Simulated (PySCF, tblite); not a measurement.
# C6H8: changes of charge

What do calculations give for the changes of charge of C6H8 (`CC1C=CC=C1`)?

Computed with tblite 0.8.0 and PySCF 2.14.0 and routines of our own; the level stands in each step. Atoms count from 0.

1 further run of the same task is left out (for a known fault of the program).

## Step 1: The system as given

14 atoms, charge 0, multiplicity 1; geometry from: start built from the parent or by distance geometry.

## Step 2: Geometry optimisation with GFN2-xTB

Job settings and geometry (Å):

```
{"job": {"kind": "relax", "xc": "GFN2-xTB", "basis": "xTB"}, "charge": 0, "multiplicity": 1}
C      1.702000    -0.059800     0.322400
C      0.426200    -0.146200    -0.540500
C     -0.258500     1.118000    -0.331700
C     -1.500300     0.856700     0.090400
C     -1.657300    -0.613500     0.255200
C     -0.517700    -1.197800    -0.137900
H      1.494000     0.537600     1.233700
H      2.148100    -1.015600     0.591400
H      2.459900     0.534100    -0.235300
H      0.767900    -0.230100    -1.572200
H      0.134800     2.084300    -0.540500
H     -2.283200     1.563000     0.345700
H     -2.544300    -1.139100     0.598800
H     -0.373100    -2.292600    -0.123900
```

Launch:

```console
OMP_NUM_THREADS=1 python redox_run.py task.json out
```

This one command runs all jobs of the session in turn.

Log:

```text
step      E/eV     max force
  0    -458.99297    2.400
  1    -459.14290    0.846
  2    -459.17687    0.490
  3    -459.19312    0.343
  4    -459.21104    0.314
  5    -459.22439    0.232
  6    -459.23094    0.246
  7    -459.23803    0.304
  8    -459.24412    0.234
  9    -459.24789    0.154
 10    -459.25024    0.156
 11    -459.25293    0.143
 12    -459.25622    0.187
 13    -459.25915    0.165
 14    -459.26172    0.174
 15    -459.26464    0.175
 16    -459.26839    0.179
 17    -459.27242    0.201
 18    -459.27538    0.159
 19    -459.27713    0.124
 20    -459.27863    0.127
 21    -459.28016    0.112
 22    -459.28139    0.107
 23    -459.28238    0.084
 24    -459.28337    0.094
 25    -459.28448    0.095
 26    -459.28560    0.082
 27    -459.28660    0.072
 28    -459.28758    0.076
 29    -459.28873    0.097
 30    -459.28989    0.093
 31    -459.29075    0.072
 32    -459.29135    0.051
 33    -459.29191    0.074
 34    -459.29259    0.071
 35    -459.29341    0.083
 36    -459.29432    0.095
 37    -459.29530    0.080
 38    -459.29629    0.082
 39    -459.29704    0.102
 40    -459.29752    0.055
 41    -459.29787    0.043
 42    -459.29815    0.038
 43    -459.29833    0.036
 44    -459.29851    0.030
 45    -459.29858    0.024
 46    -459.29864    0.019
 47    -459.29868    0.015
 48    -459.29870    0.012
 49    -459.29871    0.008
```

The steps of the relaxation: (not every step is listed)

```csv
step,energy from step 0 (eV),largest force (eV/Å)
0,0.0000,2.3998
1,-0.1499,0.8461
2,-0.1839,0.4904
3,-0.2002,0.3427
4,-0.2181,0.3142
5,-0.2314,0.2323
6,-0.2380,0.2460
7,-0.2451,0.3044
8,-0.2511,0.2339
11,-0.2600,0.1433
14,-0.2688,0.1742
17,-0.2794,0.2010
20,-0.2857,0.1268
23,-0.2894,0.0836
26,-0.2926,0.0820
29,-0.2958,0.0973
32,-0.2984,0.0515
35,-0.3004,0.0825
38,-0.3033,0.0820
41,-0.3049,0.0434
44,-0.3055,0.0304
45,-0.3056,0.0244
46,-0.3057,0.0186
47,-0.3057,0.0147
48,-0.3057,0.0118
49,-0.3057,0.0079
```

Distances of close pairs at the start and the end, largest changes first:

```csv
bond,before (Å),after (Å),change (Å)
C1–C2,1.453,1.499,+0.046
C3–C4,1.488,1.450,-0.037
C1–C5,1.469,1.499,+0.030
C5–H13,1.104,1.075,-0.030
C0–H8,1.113,1.088,-0.025
C0–H6,1.109,1.087,-0.022
C0–C1,1.543,1.529,-0.013
C4–H12,1.087,1.076,-0.011
```

The final coordinates are the input of the step that follows.

## Step 3: Infrared spectrum with GFN2-xTB

Job settings and geometry (Å):

```
{"job": {"kind": "ir", "xc": "GFN2-xTB", "basis": "xTB"}, "charge": 0, "multiplicity": 1}
C      1.769383    -0.085944     0.315436
C      0.470459    -0.113446    -0.491557
C     -0.332321     1.148333    -0.386597
C     -1.566748     0.863979     0.042734
C     -1.677582    -0.564643     0.266489
C     -0.510092    -1.147919    -0.026409
H      1.551895     0.105042     1.363579
H      2.284768    -1.040117     0.234102
H      2.426319     0.698445    -0.053236
H      0.720678    -0.298452    -1.543570
H      0.070058     2.114108    -0.631726
H     -2.370381     1.559458     0.209490
H     -2.573358    -1.047953     0.615274
H     -0.264433    -2.191837     0.041658
```

Log:

```text
mode    cm-1     km/mol
  1     152.2      2.24
  2     213.7      0.01
  3     281.9      0.36
  4     522.4      1.03
  5     536.1      0.51
  6     716.8      8.31
  7     776.2      1.11
  8     785.1      0.50
  9     797.0     18.49
 10     876.6      1.01
 11     880.0      0.02
 12     900.6      9.40
 13     971.0      0.11
 14    1019.7      0.36
 15    1050.9      0.41
 16    1072.9      8.19
 17    1084.5      0.86
 18    1097.2      0.00
 19    1151.7      4.32
 20    1216.6      0.12
 21    1247.7      4.21
 22    1269.2      0.48
 23    1343.7      0.52
 24    1399.7      0.24
 25    1493.9      3.06
 26    1498.8      2.42
 27    1559.6     13.09
 28    1643.8      0.09
 29    2901.2     28.32
 30    3032.1     28.96
 31    3034.9     35.79
 32    3042.6     22.38
 33    3116.5      7.05
 34    3123.0     53.71
 35    3137.6     92.92
 36    3141.0      8.88
ZPE 311.558  H(298)-E 328.917  G(298)-E 236.034 kJ/mol  S 311.53 J/(mol K)
```

Which atoms move in the most intense modes:

| cm⁻¹ | km/mol | atoms |
| --- | --- | --- |
| 797 | 18.5 | H13 17 %, H10 17 %, H11 11 %, C5 11 % |
| 1560 | 13.1 | C5 27 %, C2 27 %, C4 21 %, C3 21 % |
| 2901 | 28.3 | H9 93 % |
| 3032 | 29.0 | H8 52 %, H7 39 % |
| 3035 | 35.8 | H7 50 %, H8 36 % |
| 3043 | 22.4 | H6 85 % |
| 3123 | 53.7 | H11 38 %, H12 25 %, H10 18 %, H13 13 % |
| 3138 | 92.9 | H13 44 %, H10 36 % |

## Step 4: Relaxing the molecule at PBE0-D3(BJ)/def2-SVP

The job, as its differences from that of step 3:

```diff
@@ -1,2 +1,2 @@
-{"job": {"kind": "ir", "xc": "GFN2-xTB", "basis": "xTB"}, "charge": 0, "multiplicity": 1}
+{"job": {"xc": "PBE0", "basis": "def2-SVP", "d3": "d3bj", "grid": 1, "kind": "geom"}, "charge": 0, "multiplicity": 1}
 C      1.769383    -0.085944     0.315436
```

Log:

```text
step   0  E = -232.97345878  max force = 0.012397
step   1  E = -232.97529347  max force = 0.002404
step   2  E = -232.97531213  max force = 0.000120
step   3  E = -232.97531283  max force = 0.000106
optimisation converged
```

It took 21 s on 1 thread of Intel Xeon Platinum 8488C, shared host; peak memory 0.5 GiB.

The steps of the relaxation:

```
step  energy from step 0 (eV)  largest force component (eV/Å)
   0                   0.0000                          0.6375
   1                  -0.0499                          0.1236
   2                  -0.0504                          0.0062
   3                  -0.0505                          0.0055
```

Distances of close pairs at the start and the end, largest changes first:

```
  bond  before (Å)  after (Å)  change (Å)
C5–H13       1.075      1.091      +0.017
C2–H10       1.075      1.091      +0.017
C3–H11       1.076      1.092      +0.016
C4–H12       1.076      1.092      +0.016
 C3–C4       1.450      1.465      +0.014
 C1–H9       1.097      1.110      +0.013
 C0–H7       1.088      1.101      +0.013
 C0–H8       1.088      1.101      +0.013
```

The next job starts from the end point, and lists it.

```
                         at the end point                value
  point group (found at 0.08 Å tolerance)                   Cs
rotational constants (GHz, main isotopes)  7.079, 3.554, 2.620
                        dipole moment (D)                 0.53
```

## Step 5: Harmonic vibrations (C6H8): PBE0-D3(BJ)/def2-SVP

Job settings and geometry (Å):

```
{"job": {"xc": "PBE0", "basis": "def2-SVP", "d3": "d3bj", "grid": 2, "kind": "hessian"}, "charge": 0, "multiplicity": 1}
C      1.780033    -0.086491     0.321464
C      0.472082    -0.109026    -0.469941
C     -0.330746     1.156684    -0.385415
C     -1.581733     0.870539     0.031071
C     -1.693050    -0.572540     0.255409
C     -0.508969    -1.154935    -0.025942
H      1.580731     0.097139     1.387929
H      2.312573    -1.045447     0.231995
H      2.449612     0.706796    -0.043991
H      0.713509    -0.293883    -1.537652
H      0.067279     2.142562    -0.631378
H     -2.391678     1.587000     0.180542
H     -2.597499    -1.080682     0.595167
H     -0.268940    -2.217024     0.046600
```

Log:

```text
coarse grid: 11480 points
cycle   1  E = -232.9038966752  dE =  7.124e-01  |g| = 3.453e-01  |ddm| = 3.915e+00
cycle   2  E = -232.9035988487  dE =  2.978e-04  |g| = 3.616e-01  |ddm| = 8.170e-01
cycle   3  E = -232.9391909443  dE = -3.559e-02  |g| = 2.294e-02  |ddm| = 4.296e-01
cycle   4  E = -232.9392756264  dE = -8.468e-05  |g| = 1.316e-02  |ddm| = 4.265e-02
cycle   5  E = -232.9393127195  dE = -3.709e-05  |g| = 4.283e-03  |ddm| = 1.705e-02
cycle   6  E = -232.9393167463  dE = -4.027e-06  |g| = 1.640e-03  |ddm| = 6.066e-03
final grid: 110224 points
cycle   7  E = -232.9753197119  dE = -2.148e-05  |g| = 7.083e-03  |ddm| = 2.888e-02
cycle   8  E = -232.9753132612  dE =  6.451e-06  |g| = 8.702e-03  |ddm| = 1.690e-02
cycle   9  E = -232.9753332771  dE = -2.002e-05  |g| = 1.440e-03  |ddm| = 9.688e-03
cycle  10  E = -232.9753338275  dE = -5.504e-07  |g| = 1.981e-04  |ddm| = 1.687e-03
cycle  11  E = -232.9753338372  dE = -9.689e-09  |g| = 4.872e-05  |ddm| = 2.979e-04
cycle  12  E = -232.9753338377  dE = -5.256e-10  |g| = 1.469e-05  |ddm| = 6.325e-05
cycle  13  E = -232.9753338377  dE = -4.894e-11  |g| = 2.550e-06  |ddm| = 1.741e-05
converged SCF energy = -232.9753338377

mode    cm-1
  1     158.2
  2     263.9
  3     294.3
  4     548.7
  5     565.1
  6     715.7
  7     729.7
  8     781.6
  9     811.3
 10     887.3
 11     953.2
 12     969.3
 13     973.5
 14     999.8
 15    1027.9
 16    1081.5
 17    1081.6
 18    1096.0
 19    1152.1
 20    1257.5
 21    1273.2
 22    1328.0
 23    1383.6
 24    1416.6
 25    1467.9
 26    1469.8
 27    1599.0
 28    1676.6
 29    3017.6
 30    3057.2
 31    3153.4
 32    3159.7
 33    3221.7
 34    3230.2
 35    3246.8
 36    3253.7
ZPE 318.825  H(298)-E 335.780  G(298)-E 243.694 kJ/mol  S 308.86 J/(mol K)
```

Run time: 4.6 min. Hardware: 1 thread of Intel Xeon Platinum 8488C, shared host; peak memory 1.7 GiB.

Zero-point energy 318.82 kJ/mol (xTB gave 311.56).

## Step 6: Single point (C₆H₈): wB97X-D3(BJ)/ma-def2-TZVP

Geometry: PBE0-D3(BJ)/def2-SVP.

The job, as its differences from that of step 5:

```diff
@@ -1,2 +1,2 @@
-{"job": {"xc": "PBE0", "basis": "def2-SVP", "d3": "d3bj", "grid": 2, "kind": "hessian"}, "charge": 0, "multiplicity": 1}
+{"job": {"kind": "sp", "xc": "wB97X", "basis": "ma-def2-TZVP", "d3": "d3bj", "grid": 2}, "charge": 0, "multiplicity": 1}
 C      1.780033    -0.086491     0.321464
```

Log:

```text
coarse grid: 11480 points
cycle   1  E = -233.6197701029  dE =  1.105e+00  |g| = 2.591e-01  |ddm| = 2.988e+00
cycle   2  E = -233.6376258681  dE = -1.786e-02  |g| = 1.294e-01  |ddm| = 8.756e-01
cycle   3  E = -233.6415903822  dE = -3.965e-03  |g| = 3.895e-02  |ddm| = 2.599e-01
cycle   4  E = -233.6420563823  dE = -4.660e-04  |g| = 7.256e-03  |ddm| = 1.442e-01
cycle   5  E = -233.6420730593  dE = -1.668e-05  |g| = 3.471e-03  |ddm| = 3.541e-02
cycle   6  E = -233.6420777050  dE = -4.646e-06  |g| = 1.087e-03  |ddm| = 1.812e-02
final grid: 110224 points
cycle   7  E = -233.6225877403  dE = -4.498e-05  |g| = 2.691e-03  |ddm| = 1.117e-01
cycle   8  E = -233.6225887124  dE = -9.722e-07  |g| = 1.982e-03  |ddm| = 1.259e-02
cycle   9  E = -233.6225896251  dE = -9.126e-07  |g| = 3.791e-04  |ddm| = 2.454e-03
cycle  10  E = -233.6225896614  dE = -3.635e-08  |g| = 1.975e-04  |ddm| = 1.135e-03
cycle  11  E = -233.6225896726  dE = -1.115e-08  |g| = 3.206e-05  |ddm| = 4.297e-04
cycle  12  E = -233.6225896736  dE = -1.011e-09  |g| = 1.357e-05  |ddm| = 2.364e-04
converged SCF energy = -233.6225896736
```

Wall time 20 s (1 thread of Intel Xeon Platinum 8488C, shared host); peak memory 1 GiB.

## Step 7: Single point (C6H8+ (doublet)): wB97X-D3(BJ)/ma-def2-TZVP

Geometry: PBE0-D3(BJ)/def2-SVP, that of another charge or spin state.

The job, as its differences from that of step 6:

```diff
@@ -1,2 +1,2 @@
-{"job": {"kind": "sp", "xc": "wB97X", "basis": "ma-def2-TZVP", "d3": "d3bj", "grid": 2}, "charge": 0, "multiplicity": 1}
+{"job": {"kind": "sp", "xc": "wB97X", "basis": "ma-def2-TZVP", "d3": "d3bj", "grid": 2}, "charge": 1, "multiplicity": 2}
 C      1.780033    -0.086491     0.321464
```

Log:

```text
final grid: 110224 points
cycle   1  E = -233.2993181935  dE = -2.742e-02  |g| = 1.747e-01  |ddm| = 1.014e+00
cycle   2  E = -233.3073990575  dE = -8.081e-03  |g| = 1.205e-01  |ddm| = 2.780e-01
cycle   3  E = -233.3144187154  dE = -7.020e-03  |g| = 9.239e-03  |ddm| = 1.515e-01
cycle   4  E = -233.3145528390  dE = -1.341e-04  |g| = 5.523e-03  |ddm| = 1.959e-02
cycle   5  E = -233.3146346120  dE = -8.177e-05  |g| = 2.660e-03  |ddm| = 1.981e-02
cycle   6  E = -233.3146555375  dE = -2.093e-05  |g| = 1.077e-03  |ddm| = 9.987e-03
cycle   7  E = -233.3146588992  dE = -3.362e-06  |g| = 4.942e-04  |ddm| = 4.937e-03
cycle   8  E = -233.3146592335  dE = -3.343e-07  |g| = 1.249e-04  |ddm| = 1.733e-03
cycle   9  E = -233.3146592723  dE = -3.880e-08  |g| = 4.172e-05  |ddm| = 8.163e-04
cycle  10  E = -233.3146592758  dE = -3.491e-09  |g| = 1.712e-05  |ddm| = 1.913e-04
converged SCF energy = -233.3146592758
```

Wall time 33 s (1 thread of Intel Xeon Platinum 8488C, shared host); peak memory 1.3 GiB.

## Step 8: Optimising the geometry with GFN2-xTB

This step treats C₆H₈+ (doublet), labelled `C[C@@H]1[CH][CH+]C=C1` (the label fixes atoms and charge, not where charge and spin sit).

Job settings and geometry (Å):

```
{"job": {"kind": "relax", "xc": "GFN2-xTB", "basis": "xTB"}, "charge": 1, "multiplicity": 2}
C      1.796300    -0.092600     0.316200
C      0.461400    -0.100400    -0.493000
C     -0.313300     1.149100    -0.382200
C     -1.584200     0.885200     0.010500
C     -1.696300    -0.576400     0.266700
C     -0.520000    -1.156700    -0.034700
H      1.581200     0.103000     1.376900
H      2.324000    -1.036400     0.237000
H      2.458600     0.700000    -0.045200
H      0.704200    -0.296600    -1.532300
H      0.060400     2.138600    -0.638200
H     -2.400100     1.580300     0.180400
H     -2.608700    -1.078300     0.611800
H     -0.261500    -2.218900     0.037700
```

Log:

```text
step      E/eV     max force
  0    -445.68088    2.949
  1    -445.83763    1.216
  2    -445.86584    0.371
  3    -445.87644    0.333
  4    -445.88335    0.192
  5    -445.88645    0.109
  6    -445.88809    0.137
  7    -445.88970    0.150
  8    -445.89133    0.136
  9    -445.89249    0.082
 10    -445.89314    0.074
 11    -445.89358    0.061
 12    -445.89403    0.064
 13    -445.89447    0.056
 14    -445.89483    0.059
 15    -445.89511    0.063
 16    -445.89534    0.051
 17    -445.89552    0.029
 18    -445.89562    0.021
 19    -445.89568    0.020
 20    -445.89574    0.018
 21    -445.89578    0.016
 22    -445.89580    0.011
 23    -445.89581    0.009
```

Step by step:

| step | energy from step 0 (eV) | largest force (eV/Å) |
| --- | --- | --- |
| 0 | 0.0000 | 2.9490 |
| 1 | -0.1567 | 1.2156 |
| 2 | -0.1850 | 0.3708 |
| 3 | -0.1956 | 0.3329 |
| 4 | -0.2025 | 0.1916 |
| 5 | -0.2056 | 0.1094 |
| 6 | -0.2072 | 0.1369 |
| 7 | -0.2088 | 0.1502 |
| 8 | -0.2104 | 0.1361 |
| 9 | -0.2116 | 0.0822 |
| 10 | -0.2123 | 0.0736 |
| 11 | -0.2127 | 0.0609 |
| 12 | -0.2131 | 0.0638 |
| 13 | -0.2136 | 0.0559 |
| 14 | -0.2140 | 0.0595 |
| 15 | -0.2142 | 0.0632 |
| 16 | -0.2145 | 0.0515 |
| 17 | -0.2146 | 0.0288 |
| 18 | -0.2147 | 0.0211 |
| 19 | -0.2148 | 0.0198 |
| 20 | -0.2149 | 0.0177 |
| 21 | -0.2149 | 0.0158 |
| 22 | -0.2149 | 0.0114 |
| 23 | -0.2149 | 0.0085 |

Distances of close pairs at the start and the end, largest changes first:

```
  bond  before (Å)  after (Å)  change (Å)
 C3–C4       1.488      1.408      -0.080
 C4–C5       1.346      1.386      +0.040
 C2–C3       1.356      1.386      +0.030
 C0–C1       1.561      1.535      -0.027
 C1–C5       1.513      1.488      -0.025
C4–H12       1.097      1.077      -0.020
C5–H13       1.096      1.077      -0.018
 C1–C2       1.474      1.488      +0.014
```

The final coordinates are the input of the step that follows.

## Step 9: Harmonic vibrations with GFN2-xTB

Job settings and geometry (Å):

```
{"job": {"kind": "ir", "xc": "GFN2-xTB", "basis": "xTB"}, "charge": 1, "multiplicity": 2}
C      1.764939    -0.085575     0.309834
C      0.474600    -0.117111    -0.520066
C     -0.316824     1.136958    -0.394279
C     -1.599634     0.845034     0.041805
C     -1.705807    -0.541858     0.260428
C     -0.491322    -1.140510    -0.035808
H      1.545769     0.099887     1.357902
H      2.295242    -1.032472     0.221552
H      2.432072     0.693133    -0.056339
H      0.747694    -0.302633    -1.566586
H      0.086135     2.118908    -0.578561
H     -2.393715     1.558833     0.181219
H     -2.593514    -1.052202     0.593623
H     -0.243785    -2.180646     0.096801
```

Log:

```text
mode    cm-1     km/mol
  1     107.4      2.16
  2     143.0      1.65
  3     246.2      0.16
  4     410.8      3.49
  5     421.7     24.31
  6     657.6     25.64
  7     751.4      0.54
  8     766.8      1.36
  9     771.6     14.94
 10     863.7      5.38
 11     886.0      0.10
 12     905.9      0.28
 13     907.7     27.99
 14     999.1      2.85
 15    1015.2     19.88
 16    1040.6      6.63
 17    1054.6      2.08
 18    1076.9      3.89
 19    1126.5      0.64
 20    1172.9      0.41
 21    1177.9      4.65
 22    1213.2      0.62
 23    1346.8    109.00
 24    1376.7      9.41
 25    1383.9    110.07
 26    1402.4     26.74
 27    1432.1      3.38
 28    1443.8     72.54
 29    2902.0     14.57
 30    3019.1      2.69
 31    3029.7     69.92
 32    3063.0      1.73
 33    3113.8     12.83
 34    3116.0      4.49
 35    3127.4     25.99
 36    3136.5     25.08
ZPE 302.714  H(298)-E 321.454  G(298)-E 223.958 kJ/mol  S 327.00 J/(mol K)
```

The strongest bands and the atoms that carry them (share of the mass-weighted mode):

| cm⁻¹ | km/mol | atoms |
| --- | --- | --- |
| 658 | 25.6 | H10 13 %, H13 13 %, C1 12 %, C0 11 % |
| 908 | 28.0 | C5 21 %, C2 18 %, C0 11 % |
| 1347 | 109.0 | H7 19 %, H8 18 %, C2 16 %, C5 16 % |
| 1384 | 110.1 | C4 26 %, C3 26 %, C5 14 %, C2 14 % |
| 1402 | 26.7 | C4 16 %, C3 16 %, H6 12 %, H8 12 % |
| 1444 | 72.5 | H8 33 %, H7 32 %, H6 26 % |
| 3030 | 69.9 | H8 49 %, H7 46 % |
| 3127 | 26.0 | H12 38 %, H11 37 % |

## Step 10: Optimising the geometry at PBE0-D3(BJ)/def2-SVP

This step treats C₆H₈+ (doublet), labelled `C[C@@H]1[CH][CH+]C=C1` (the label fixes atoms and charge, not where charge and spin sit).

The job, as its differences from that of step 9:

```diff
@@ -1,2 +1,2 @@
-{"job": {"kind": "ir", "xc": "GFN2-xTB", "basis": "xTB"}, "charge": 1, "multiplicity": 2}
+{"job": {"xc": "PBE0", "basis": "def2-SVP", "d3": "d3bj", "grid": 1, "kind": "geom"}, "charge": 1, "multiplicity": 2}
 C      1.764939    -0.085575     0.309834
```

Log:

```text
step   0  E = -232.67494252  max force = 0.012169
step   1  E = -232.67692783  max force = 0.004360
step   2  E = -232.67702438  max force = 0.000527
step   3  E = -232.67702665  max force = 0.000082
optimisation converged
```

Wall time 32 s (1 thread of Intel Xeon Platinum 8488C, shared host); peak memory 0.55 GiB.

Step by step:

```
step  energy from step 0 (eV)  largest force component (eV/Å)
   0                   0.0000                          0.6258
   1                  -0.0540                          0.2242
   2                  -0.0567                          0.0271
   3                  -0.0567                          0.0042
```

Distances of close pairs at the start and the end, largest changes first:

```
  bond  before (Å)  after (Å)  change (Å)
C2–H10       1.077      1.094      +0.017
C5–H13       1.077      1.094      +0.016
C4–H12       1.077      1.092      +0.015
C3–H11       1.077      1.092      +0.015
 C1–H9       1.097      1.111      +0.014
 C4–C5       1.386      1.400      +0.014
 C2–C3       1.386      1.400      +0.014
 C0–H6       1.087      1.099      +0.012
```

The end geometry stands in the next job.

```
                         at the end point                value
  point group (found at 0.08 Å tolerance)                   Cs
rotational constants (GHz, main isotopes)  7.273, 3.447, 2.595
                                     ⟨S²⟩                0.768
```

[end of part 1 of 2]
